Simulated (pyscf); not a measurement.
## Hydrogen abstraction: H₃C–F + Cl• → •H₂C–F + HCl

Gas phase, doublet surface, charge 0. Bonds broken: C1–H3. Bonds formed: H3–Cl6. Optimised with ωB97X-D3(BJ)/def2-SVP in PySCF. MP2 and CC: frozen core, UHF for open shells. ΔMP2 is the change of the MP2 total energy from the triple- to the quadruple-zeta basis.

Transition state (Å):

```xyz
6

C      0.2877     0.3402    -0.6582
F      1.3746     1.0611    -0.9208
H      0.3203    -0.0314     0.6746
H     -0.6417     0.9269    -0.6965
H      0.2877    -0.6406    -1.1558
Cl     0.2568    -0.4599     2.0713
```

One imaginary mode, 1027i cm⁻¹; descent along it reached the two sides named.

```
bond    change  reactant side (Å)  saddle  product side
------  ------  -----------------  ------  ------------
C1–H3   breaks              1.103   1.384         2.308
H3–Cl6   forms                3.3   1.462         1.290
```

Electronic energies relative to the separated reactants (kJ/mol):

| level | barrier | reaction energy | reverse barrier |
|---|---|---|---|
| ωB97X-D3(BJ)/def2-TZVP | 11.2 | +7.5 | 3.7 |
| PBE/def2-TZVP | -28.9 | -8.1 | -20.7 |
| r²SCAN/def2-TZVP | -20.1 | -11.3 | -8.9 |
| B3LYP-D3(BJ)/def2-TZVP | -0.3 | +7.2 | -7.4 |
| PBE0-D3(BJ)/def2-TZVP | -8.1 | -0.4 | -7.7 |
| M06-2X/def2-TZVP | 15.8 | +9.6 | 6.2 |
| ωB97M-D3(BJ)/def2-TZVP | 14.7 | +6.0 | 8.8 |
| HF/def2-TZVP | 90.1 | +30.6 | 59.6 |
| MP2/def2-QZVPP | 22.0 | +3.6 | 18.5 |
| CCSD/def2-TZVPP | 38.9 | +14.9 | 24.0 |
| CCSD(T)/def2-TZVPP | 28.3 | +11.4 | 16.9 |
| CCSD(T)/def2-TZVPP + ΔMP2(QZVPP) | 24.5 | +8.4 | 16.0 |

With CCSD(T)/def2-TZVPP + ΔMP2(QZVPP) energies and thermal terms (ideal gas, 1 atm, RRHO with modes under 100 cm⁻¹ raised to 100, one conformer, R ln 2 for rigid chiral ones), in kJ/mol:

```csv
T (K),ΔH‡,ΔG‡,ΔH,ΔG
298,3.4,29.0,-8.9,-21.0
600,5.2,54.3,-6.4,-34.5
900,7.0,78.4,-6.0,-48.7
1200,8.2,101.9,-6.8,-62.8
```

At PBE, r²SCAN, PBE0-D3(BJ) and, barely, B3LYP-D3(BJ) this geometry lies under the reactants; that is no barrier but a single point on another level's saddle; such a level's own saddle, if it has one, lies at another geometry. At PBE, r²SCAN, B3LYP-D3(BJ), PBE0-D3(BJ) this geometry lies under the product side, so their negative reverse values are no barriers either. One saddle was located; it need not be the lowest between these sides. The angle at the transferred H is 176°. The CCSD(T) − MP2 part came from the unnamed code, without density fitting, on the same reference. Left out: orbital degeneracy and the spin-orbit lowering of Cl.
